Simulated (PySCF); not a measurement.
Order these species by their calculated properties.

Species are written as SMILES; each is one conformer at its optimised geometry, gas phase, non-relativistic unless stated; the electronic structure was computed with PySCF and density fitting.

Dipoles, sizes and rotational constants follow the conformer. The torsions of the flexible species, by atom-mapped SMILES:
- `[CH3:1][n+:2]1[cH:3][o:4][c:5]([CH:6]([F:7])[F:8])[cH:9]1`: O4–C5–C6–F7 63°
- `[F:1][C@@H:2]1[CH2:3][C@H:4]1[CH:5]([Cl:6])[Cl:7]`: C3–C4–C5–Cl6 -81°
- `[CH:1]#[C:2]/[CH:3]=[C:4](/[C:5]#[N:6])[CH:7]=[CH2:8]`: C3–C4–C7–C8 180°
- `[F:1][CH2:2]/[CH:3]=[CH:4]\[CH:5]([Cl:6])[Cl:7]`: F1–C2–C3–C4 155°, C3–C4–C5–Cl6 54°
- `[CH3:1][CH2:2][PH:3][CH2:4][CH3:5]`: C1–C2–P3–C4 169°, C2–P3–C4–C5 -169°

(1) Rank by lowest singlet excitation, lowest first (TDDFT B3LYP/def2-SVPD at PBE0-D3(BJ)/def2-SVP geometries).
A. `F[C@@H]1C[C@H]1C(Cl)Cl` (C4H5Cl2F)
B. `C#CC1=CC=CN=C1` (C7H5N)
C. `[Cl][Ge]([Cl])([Cl])[GeH3]` (Cl3Ge2H3)
D. `C[S][GeH3]` (CH6GeS)
E. `C#N` (HCN)
F. `FC(c1oc[n+](c1)C)F` ([C5H6F2NO]+)

(2) Give the two extremes of that set as wavelengths.

(3) Rank by vertical ionisation energy, lowest first (ΔSCF B3LYP/def2-SVPD at PBE0-D3(BJ)/def2-SVP geometries).
A. `C[N+]1=COC(C(F)F)=C1` ([C5H6F2NO]+)
B. `C[S][GeH3]` (CH6GeS)
C. `C#N` (HCN)
D. `C#Cc1ccncc1` (C7H5N)

(4) Rank by HOMO–LUMO gap, highest first (B3LYP/def2-SVPD at PBE0-D3(BJ)/def2-SVP geometries).
A. `C#CC1=CC=NC=C1` (C7H5N)
B. `F[C@@H]1C[C@H]1C(Cl)Cl` (C4H5Cl2F)
C. `[Cl][Ge]([Cl])([Cl])[GeH3]` (Cl3Ge2H3)
D. `FC/C=C\C(Cl)Cl` (C4H5Cl2F)
E. `C#C/C=C(/C#N)C=C` (C7H5N)
F. `C#N` (HCN)
G. `C#Cc1cccnc1` (C7H5N)

(5) Give the two extremes of that set in kcal/mol.

(6) Rank by electronic spatial extent ⟨r²⟩ about the centre of nuclear charge, lowest first (B3LYP/def2-SVPD at PBE0-D3(BJ)/def2-SVP geometries).
A. `c1[n+](coc1C(F)F)C` ([C5H6F2NO]+)
B. `FC/C=C\C(Cl)Cl` (C4H5Cl2F)
C. `C#N` (HCN)
D. `C#CC1=CC=CN=C1` (C7H5N)
E. `C#C/C=C(/C#N)C=C` (C7H5N)
F. `C[S][GeH3]` (CH6GeS)

(7) By how much do the two ends of that ranking differ?

(8) Rank by smallest rotational constant, highest first (PBE0-D3(BJ)/def2-SVP).
A. `CC1CC1` (C4H8)
B. `CCPCC` (C4H11P)
C. `ClC(Cl)/C=C\CF` (C4H5Cl2F)
D. `C#N` (HCN)
E. `C(/C(C=C)=C/C#C)#N` (C7H5N)
F. `[S](C)[GeH3]` (CH6GeS)

(9) Rank by HOMO energy, highest first (B3LYP/def2-SVPD at PBE0-D3(BJ)/def2-SVP geometries).
A. `C#Cc1ccncc1`
B. `F[C@@H]1C[C@H]1C(Cl)Cl`
C. `[Cl][Ge]([Cl])([Cl])[GeH3]`
D. `C[n+]1coc(C(F)F)c1`
E. `C[S][GeH3]`
F. `C#CC1=CC=CN=C1`

Answers

(1) B (4.45 eV), D (5.06 eV), C (5.74 eV), F (6.07 eV), A (6.65 eV), E (7.79 eV).

(2) `C#Cc1cccnc1`: 279 nm; `C#N` (HCN): 159 nm.

(3) B (8.95 eV), D (9.44 eV), C (13.77 eV), A (15.62 eV).

(4) F (10.01 eV), B (7.76 eV), C (6.41 eV), D (6.21 eV), A (5.51 eV), G (5.39 eV), E (4.25 eV).

(5) `C#C/C=C(/C#N)C=C`: 98 kcal/mol; `C#N` (HCN): 231 kcal/mol.

(6) C (50 bohr²), F (525 bohr²), D (919 bohr²), E (1094 bohr²), B (1234 bohr²), A (1272 bohr²).

(7) By 1222 bohr², between `C[n+]1coc(C(F)F)c1` and `C#N` (HCN).

(8) D (44.303 GHz), A (5.582 GHz), F (2.374 GHz), B (1.539 GHz), E (0.996 GHz), C (0.943 GHz).

(9) E (-6.57 eV), F (-7.03 eV), A (-7.36 eV), B (-8.35 eV), C (-8.51 eV), D (-13.32 eV).

Wall-clock times: PBE0-D3(BJ)/def2-SVP geometry optimisation (6 runs, 3 to 16 atoms), 2.2 s to 3.8 min each; TDDFT B3LYP/def2-SVPD (9 runs, 3 to 15 atoms), 3.4 s to 2.9 min each. They ran on one thread of various AMD EPYC and Arm Neoverse processors (where recorded). This isn't a like-for-like benchmark. Some hosts were shared, so the times are rough.
